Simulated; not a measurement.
Born–Oppenheimer molecular dynamics of CH5O (7 atoms, charge 0, multiplicity 2). It starts at the highest image of a converged band, a first-order saddle point between two minima.

Method: UKS PBE0/def2-SVP.

```yaml
ensemble: NVE (velocity Verlet)
time_step: 0.5 fs
steps_asked: 200
starting_velocities_drawn_for: 300 K
seed: 8446
```

Frames 2.5 fs apart, positions in Å, forces in eV/Å.

Velocities at 70.0 fs (Å/ps):

```
H 14.97 10.50 17.18
C -2.94 -2.19 1.18
O 3.30 1.04 -2.30
H -43.67 5.75 -37.81
H 22.18 8.55 23.29
H 2.50 -18.10 13.52
H -13.37 2.96 6.29
```

```xyz
7
Properties=species:S:1:pos:R:3:forces:R:3 time_fs=70.0 energy_less_start_eV=-0.135 T=509
H -0.592 -0.477 -0.123 -0.26 -0.31 -0.28
C 0.344 -0.281 0.414 -0.38 -0.63 1.01
O 1.125 0.667 -0.212 0.16 1.24 -0.31
H -3.938 -0.011 -3.108 0.00 0.00 0.00
H 0.893 -1.258 0.545 -0.20 0.85 -0.43
H 0.023 -0.008 1.450 0.20 0.09 -0.17
H 0.642 1.526 -0.271 0.48 -1.24 0.17
7
Properties=species:S:1:pos:R:3:forces:R:3 time_fs=72.5 energy_less_start_eV=-0.108 T=469
H -0.576 -0.465 -0.098 -1.12 -0.67 -0.85
C 0.338 -0.288 0.420 1.29 0.09 1.62
O 1.133 0.672 -0.218 -0.23 0.24 0.25
H -4.048 0.003 -3.203 0.00 0.00 0.00
H 0.939 -1.214 0.588 -0.35 0.31 -0.66
H 0.035 -0.048 1.475 0.17 0.39 -0.36
H 0.625 1.498 -0.252 0.24 -0.36 0.00
7
Properties=species:S:1:pos:R:3:forces:R:3 time_fs=75.0 energy_less_start_eV=-0.083 T=430
H -0.613 -0.490 -0.114 0.39 -0.38 0.07
C 0.337 -0.294 0.434 0.16 0.88 -0.01
O 1.141 0.677 -0.223 0.05 -1.59 0.69
H -4.157 0.017 -3.297 0.00 0.00 0.00
H 0.968 -1.155 0.592 0.12 -0.94 -0.52
H 0.057 -0.064 1.482 -0.07 0.61 -0.06
H 0.618 1.454 -0.232 -0.65 1.42 -0.16
7
Properties=species:S:1:pos:R:3:forces:R:3 time_fs=77.5 energy_less_start_eV=-0.074 T=416
H -0.631 -0.537 -0.128 1.22 0.01 0.67
C 0.336 -0.296 0.448 0.02 0.53 -1.13
O 1.147 0.678 -0.226 -1.53 0.04 0.80
H -4.266 0.032 -3.392 0.00 0.00 0.00
H 1.000 -1.145 0.566 -0.09 -0.85 -0.29
H 0.075 -0.046 1.485 -0.21 0.49 0.16
H 0.586 1.473 -0.222 0.58 -0.22 -0.21
7
Properties=species:S:1:pos:R:3:forces:R:3 time_fs=80.0 energy_less_start_eV=-0.113 T=475
H -0.584 -0.585 -0.108 0.34 0.15 0.24
C 0.337 -0.296 0.457 1.56 -0.20 -0.63
O 1.149 0.678 -0.225 -1.96 0.51 0.69
H -4.375 0.046 -3.486 0.00 0.00 0.00
H 1.025 -1.180 0.524 -0.77 0.28 0.07
H 0.081 0.001 1.494 -0.08 0.03 -0.18
H 0.583 1.487 -0.224 0.91 -0.77 -0.20
7
Properties=species:S:1:pos:R:3:forces:R:3 time_fs=82.5 energy_less_start_eV=-0.095 T=448
H -0.521 -0.626 -0.075 -1.17 0.03 -0.61
C 0.346 -0.296 0.462 2.53 0.24 0.20
O 1.144 0.679 -0.223 -0.44 -1.37 0.45
H -4.484 0.060 -3.581 0.00 0.00 0.00
H 1.008 -1.204 0.485 -0.50 0.53 0.49
H 0.083 0.049 1.493 0.04 -0.41 -0.39
H 0.624 1.468 -0.237 -0.46 0.98 -0.14
7
Properties=species:S:1:pos:R:3:forces:R:3 time_fs=85.0 energy_less_start_eV=-0.111 T=471
H -0.516 -0.661 -0.072 -0.62 0.47 -0.22
C 0.365 -0.295 0.468 0.54 0.78 -0.57
O 1.137 0.677 -0.218 -0.08 -0.85 0.07
H -4.593 0.075 -3.675 0.00 0.00 0.00
H 0.965 -1.201 0.475 0.54 -0.27 0.67
H 0.086 0.074 1.473 -0.01 -0.49 0.04
H 0.647 1.493 -0.259 -0.36 0.37 0.01
7
Properties=species:S:1:pos:R:3:forces:R:3 time_fs=87.5 energy_less_start_eV=-0.072 T=414
H -0.545 -0.670 -0.081 0.59 0.82 0.45
C 0.388 -0.290 0.471 -1.48 0.23 -1.34
O 1.129 0.671 -0.213 -0.21 0.98 -0.43
H -4.702 0.089 -3.769 0.00 0.00 0.00
H 0.951 -1.210 0.503 0.83 -0.39 0.51
H 0.088 0.072 1.456 -0.12 -0.28 0.56
H 0.652 1.535 -0.279 0.38 -1.37 0.25
7
Properties=species:S:1:pos:R:3:forces:R:3 time_fs=90.0 energy_less_start_eV=-0.126 T=495
H -0.545 -0.632 -0.067 0.66 0.48 0.34
C 0.404 -0.285 0.469 -1.50 -0.95 -0.31
O 1.121 0.668 -0.210 1.07 0.05 -0.59
H -4.811 0.103 -3.864 0.00 0.00 0.00
H 0.981 -1.237 0.560 0.11 0.69 0.08
H 0.084 0.052 1.468 0.05 -0.15 0.27
H 0.671 1.511 -0.286 -0.39 -0.11 0.20
7
Properties=species:S:1:pos:R:3:forces:R:3 time_fs=92.5 energy_less_start_eV=-0.102 T=459
H -0.512 -0.569 -0.036 -0.50 -0.36 -0.42
C 0.413 -0.284 0.465 -0.47 -0.93 1.58
O 1.117 0.665 -0.209 2.00 -0.72 -0.56
H -4.920 0.118 -3.958 0.00 0.00 0.00
H 1.020 -1.226 0.622 -0.31 0.91 -0.37
H 0.083 0.024 1.495 0.28 -0.02 -0.29
H 0.667 1.482 -0.281 -0.99 1.11 0.06
7
Properties=species:S:1:pos:R:3:forces:R:3 time_fs=95.0 energy_less_start_eV=-0.086 T=434
H -0.505 -0.525 -0.028 -0.85 -0.83 -0.59
C 0.419 -0.287 0.468 -0.47 -0.01 1.87
O 1.120 0.661 -0.210 0.74 1.68 -0.64
H -5.029 0.132 -4.053 0.00 0.00 0.00
H 1.044 -1.169 0.663 0.03 -0.19 -0.53
H 0.098 -0.006 1.508 0.20 0.27 -0.26
H 0.615 1.498 -0.271 0.34 -0.91 0.14
7
Properties=species:S:1:pos:R:3:forces:R:3 time_fs=97.5 energy_less_start_eV=-0.079 T=424
H -0.540 -0.527 -0.048 0.52 -0.60 0.26
C 0.422 -0.290 0.480 -1.51 0.42 0.27
O 1.126 0.662 -0.213 0.13 1.55 -0.27
H -5.138 0.146 -4.147 0.00 0.00 0.00
H 1.070 -1.122 0.673 0.38 -1.16 -0.45
H 0.123 -0.019 1.507 -0.09 0.53 0.21
H 0.578 1.474 -0.254 0.56 -0.74 -0.01
```

Of the whole run (100 fs, mean temperature of the second half 450 K): The conserved energy stayed within 0.22 meV per atom of its start (net change 0.13 meV per atom), so the integration is sound. The kinetic energy rose, since the run started high on the potential surface and went downhill. It ends in pieces (CH4O + H), so much of that is their flight and rotation, not heat. A run of 0.1 ps of so small a system gives no equilibrium averages.

The run took 4.6 min on 1 thread of Arm Neoverse V2, with other jobs on the host, peak memory 0.11 GiB.
